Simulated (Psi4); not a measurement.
# C4H8O2 (1,3-dioxane): B3LYP/6-31G(d) (spherical functions)

Aim: the energy change on altering one bond length of C4H8O2 (1,3-dioxane) at B3LYP/6-31G* (spherical functions), from 2 runs. 

The results are computed with Psi4 1.11.

2 further runs of the same task are left out: 2 set aside as unsound or not needed. Runs told in other sessions of the task aren't counted.

## Step 1: The molecule

C4H8O2: 14 atoms, total charge 0, spin state singlet. SMILES: `C1COCOC1`. The coordinates come from a PBE0-D4/def2-TZVP relaxation. This is one conformer, not always the lowest.

Bond lengths: C1–C2 1.518 Å, C2–O3 1.414 Å, O3–C4 1.394 Å, C4–O5 1.394 Å, C1–C6 1.518 Å, O5–C6 1.414 Å, C1–H7 1.093 Å, C1–H8 1.094 Å, C2–H9 1.091 Å, C2–H10 1.102 Å, C4–H11 1.107 Å, C4–H12 1.089 Å, C6–H13 1.091 Å, C6–H14 1.102 Å. Some angles: C1–C2–O3 110.4°, C2–C1–C6 108.6°, C2–O3–C4 110.8°, O3–C4–O5 113.0°, C4–O5–C6 110.8°, C1–C6–O5 110.4°, C1–C2–H9 112.1°, C1–C2–H10 110.0°, O3–C2–H9 106.8°, O3–C2–H10 109.4°.

## Step 2: Energy and forces at B3LYP/6-31G(d) (spherical functions)

Input file job.py:

```python
import psi4

psi4.set_memory(2200000000)
psi4.set_num_threads(1)
psi4.set_output_file('psi4.out', False)

geom = psi4.geometry("""
0 1
C     -1.114250     0.282820    -0.376250
C      0.009610     1.280180    -0.161890
O      1.240390     0.735410    -0.595240
C      1.507660    -0.466310     0.059040
O      0.549240    -1.447800    -0.189510
C     -0.723160    -1.034520     0.268270
H     -1.267540     0.132130    -1.448230
H     -2.047630     0.658190     0.053600
H     -0.144240     2.199400    -0.728650
H      0.081120     1.544040     0.905890
H      1.572920    -0.284480     1.148700
H      2.458190    -0.837990    -0.321750
H     -1.421490    -1.835220     0.021130
H     -0.700790    -0.925880     1.364900
units angstrom
symmetry c1
""")

psi4.set_options({
    'basis': '6-31G*',
    'puream': True,
    'e_convergence': 1e-09,
    'd_convergence': 1e-08,
    'scf_type': 'pk',
    'dft_radial_points': 99,
    'dft_spherical_points': 590,
})

E, wfn = psi4.gradient("b3lyp", return_wfn=True)
psi4.oeprop(wfn, "WIBERG_LOWDIN_INDICES", "MULLIKEN_CHARGES", "MAYER_INDICES")
print('gradient / Eh bohr^-1')
print(E.np.round(6))
print(f'energy = {wfn.energy():.10f} Eh')
```

Command:

```sh
$ python job.py
```

psi4.out:

```text
[...]
  Running in c1 symmetry.
[...]
  Nuclear repulsion =  266.505431584842540
[...]
  Multiplicity = 1
[...]
  Nalpha       = 24
  Nbeta        = 24
[...]
    Number of basis functions: 100
[...]
   @RKS iter   1:  -307.37736088076872   -1.38139e-01   7.50153e-03 DIIS/ADIIS
[...]
   @RKS iter  11:  -307.66058028994865   -6.82121e-13   6.12495e-09 DIIS
[...]
    Orbital Energies [Eh]
    ---------------------
    Doubly Occupied:
       1A    -19.145016     2A    -19.144990     3A    -10.266807
       4A    -10.227359     5A    -10.227354     6A    -10.179449
       7A     -1.078766     8A     -1.008917     9A     -0.795671
      10A     -0.678361    11A     -0.675885    12A     -0.580957
      13A     -0.518224    14A     -0.495724    15A     -0.476349
      16A     -0.454009    17A     -0.442457    18A     -0.407751
      19A     -0.397266    20A     -0.357989    21A     -0.325427
      22A     -0.317632    23A     -0.266931    24A     -0.259951
[...]
  @RKS Final Energy:  -307.66058028994865
   => Energetics <=
    Nuclear Repulsion Energy =            266.5054315848425404
    One-Electron Energy =                -946.4669565088117906
    Two-Electron Energy =                 406.2764959716105864
    DFT Exchange-Correlation Energy =     -33.9755513375899909
    Empirical Dispersion Energy =           0.0000000000000000
    VV10 Nonlocal Energy =                  0.0000000000000000
    Total Energy =                       -307.6605802899486548
[...]
 Multipole Moments:
 ------------------------------------------------------------------------------------
     Multipole            Electronic (a.u.)      Nuclear  (a.u.)        Total (a.u.)
 ------------------------------------------------------------------------------------
 L = 1.  Multiply by 2.5417464519 to convert [e a0] to [Debye]
 Dipole X            :          2.8035390           -3.3562657           -0.5527267
 Dipole Y            :         -1.1992510            1.4583677            0.2591167
 Dipole Z            :         -1.6775724            2.1302273            0.4526549
 Magnitude           :                                                    0.7599636
[...]
  -Total Gradient:
     Atom            X                  Y                   Z
    ------   -----------------  -----------------  -----------------
       1        0.006021734072    -0.001494822504     0.002213825361
       2        0.000952360200    -0.006417722216    -0.001767181581
       3       -0.005764468074    -0.004925059566     0.006047073985
       4       -0.006307019033     0.001350480489    -0.003498552855
       5       -0.001377158722     0.008951084097     0.003470726679
       6        0.004186595437     0.003785529499    -0.003665874402
       7        0.000229668156     0.000273346585     0.001863171280
       8        0.002404479982    -0.000853866378    -0.000501038766
       9        0.000107784295    -0.001912740487     0.000876983210
      10        0.000308408681    -0.000964728874    -0.001859831974
      11       -0.001140812814     0.000033148947    -0.001757234184
      12       -0.001459667787     0.000535909755     0.000396098830
[...]
  Mulliken Charges: (a.u.)
   Center  Symbol    Alpha    Beta     Spin     Total
       1     C     3.14131  3.14131  0.00000 -0.28263
       2     C     3.01907  3.01907  0.00000 -0.03813
       3     O     4.22791  4.22791  0.00000 -0.45582
       4     C     2.90577  2.90577  0.00000  0.18846
       5     O     4.22791  4.22791  0.00000 -0.45582
       6     C     3.01906  3.01906  0.00000 -0.03813
       7     H     0.42116  0.42116  0.00000  0.15768
       8     H     0.43243  0.43243  0.00000  0.13514
       9     H     0.42473  0.42473  0.00000  0.15053
      10     H     0.44089  0.44089  0.00000  0.11823
      11     H     0.44984  0.44984  0.00000  0.10032
[...]
```

On the terminal:

```text
gradient / Eh bohr^-1
[[ 6.022e-03 -1.495e-03  2.214e-03]
 [ 9.520e-04 -6.418e-03 -1.767e-03]
 [-5.764e-03 -4.925e-03  6.047e-03]
 [-6.307e-03  1.350e-03 -3.499e-03]
 [-1.377e-03  8.951e-03  3.471e-03]
 [ 4.187e-03  3.786e-03 -3.666e-03]
 [ 2.300e-04  2.730e-04  1.863e-03]
 [ 2.404e-03 -8.540e-04 -5.010e-04]
 [ 1.080e-04 -1.913e-03  8.770e-04]
 [ 3.080e-04 -9.650e-04 -1.860e-03]
 [-1.141e-03  3.300e-05 -1.757e-03]
 [-1.460e-03  5.360e-04  3.960e-04]
 [ 1.245e-03  1.683e-03  2.070e-04]
 [ 6.000e-04 -4.600e-05 -2.028e-03]]
energy = -307.6605802899 Eh
```

Wall time 43 s (1 thread of AMD EPYC 7B13 (Zen 3), shared host); peak memory 1.1 GiB.

## Step 3: The distorted shape: the energy at B3LYP/6-31G(d) (spherical functions)

Input file calc.inp:

```
memory 2200 MB

molecule {
  0 1
  C
  C 1 1.517807
  O 2 1.413996 1 110.36877
  C 3 1.394147 2 110.80156 1 -56.64974
  O 4 1.394155 3 113.04005 2 61.42221
  C 5 1.413989 4 110.80164 3 -61.42207
  H 1 1.093319 2 109.44226 3 -66.8595
  H 1 1.094016 7 108.23483 6 -120.52776
  H 2 1.090803 3 106.75007 4 -178.68975
  H 2 1.10222 9 108.10518 3 117.63845
  H 4 1.106653 3 109.3766 2 -60.70052
  H 4 1.089337 11 110.41384 5 -117.8518
  H 6 1.636201 5 106.74979 4 178.68919
  H 6 1.102225 5 109.42986 4 -64.54866
  symmetry c1
  no_reorient
  no_com
}

set basis 6-31G*
set puream true
set e_convergence 1e-09
set d_convergence 1e-08
set scf_type pk
set dft_radial_points 99
set dft_spherical_points 590

energy('b3lyp')
```

Command:

```sh
$ psi4 -i calc.inp -o calc.out -n 1
```

calc.out:

```text
[...]
  Running in c1 symmetry.
[...]
  Nuclear repulsion =  264.366021804656953
[...]
  Multiplicity = 1
[...]
  Nalpha       = 24
  Nbeta        = 24
[...]
    Number of basis functions: 100
[...]
   @RKS iter   1:  -307.27746897239297   -2.09212e-01   7.70106e-03 ADIIS/DIIS
[...]
   @RKS iter  12:  -307.58817596744518   -2.08047e-11   9.04575e-09 DIIS
[...]
    Orbital Energies [Eh]
    ---------------------
    Doubly Occupied:
       1A    -19.155486     2A    -19.151938     3A    -10.275148
       4A    -10.270811     5A    -10.235128     6A    -10.186974
       7A     -1.086962     8A     -1.016610     9A     -0.799361
      10A     -0.682804    11A     -0.670769    12A     -0.584852
      13A     -0.512084    14A     -0.502087    15A     -0.483268
      16A     -0.458291    17A     -0.442333    18A     -0.409162
      19A     -0.379258    20A     -0.354858    21A     -0.332818
      22A     -0.302647    23A     -0.272872    24A     -0.262743
[...]
  @RKS Final Energy:  -307.58817596744518
   => Energetics <=
    Nuclear Repulsion Energy =            264.3660218046569526
    One-Electron Energy =                -941.9207407032000674
    Two-Electron Energy =                 403.8298981615684511
    DFT Exchange-Correlation Energy =     -33.8633552304705105
    Empirical Dispersion Energy =           0.0000000000000000
    VV10 Nonlocal Energy =                  0.0000000000000000
    Total Energy =                       -307.5881759674451814
[...]
 Multipole Moments:
 ------------------------------------------------------------------------------------
     Multipole            Electronic (a.u.)      Nuclear  (a.u.)        Total (a.u.)
 ------------------------------------------------------------------------------------
 L = 1.  Multiply by 2.5417464519 to convert [e a0] to [Debye]
 Dipole X            :          0.6756874           -0.8618670           -0.1861796
 Dipole Y            :         -3.1544349            3.8879267            0.7334917
 Dipole Z            :          1.8483279           -1.6850043            0.1633237
 Magnitude           :                                                    0.7741754
[...]
```

Run time: 34 s. Hardware: 1 thread of AMD EPYC 7B13 (Zen 3), shared host; peak memory 1.1 GiB.

## Step 4: Outcome

Level: B3LYP/6-31G* (spherical functions).

| quantity | value |
| --- | --- |
| first shape: total energy | -307.66058 Eh |
| first shape: dipole moment | 1.93 D |
| first shape: HOMO energy | -7.07 eV |
| first shape: LUMO energy | 2.53 eV |
| first shape: HOMO–LUMO gap | 9.60 eV |
| first shape: largest force on an atom | 0.499 eV/Å |
| distorted shape: total energy | -307.58818 Eh |
| distorted shape: dipole moment | 1.97 D |
| distorted shape: HOMO energy | -7.15 eV |
| distorted shape: LUMO energy | -0.09 eV |
| distorted shape: HOMO–LUMO gap | 7.06 eV |
| energy change with the C6–H13 bond stretched from 1.091 to 1.636 Å | 1.970 eV |

In words: With the C6–H13 bond stretched from 1.091 to 1.636 Å the energy rises by 1.97 eV (45 kcal/mol). The first shape isn't relaxed at this level, so the change isn't measured from a minimum. The largest force (first shape) is 0.50 eV/Å: the shape isn't a stationary point for this species at this level.
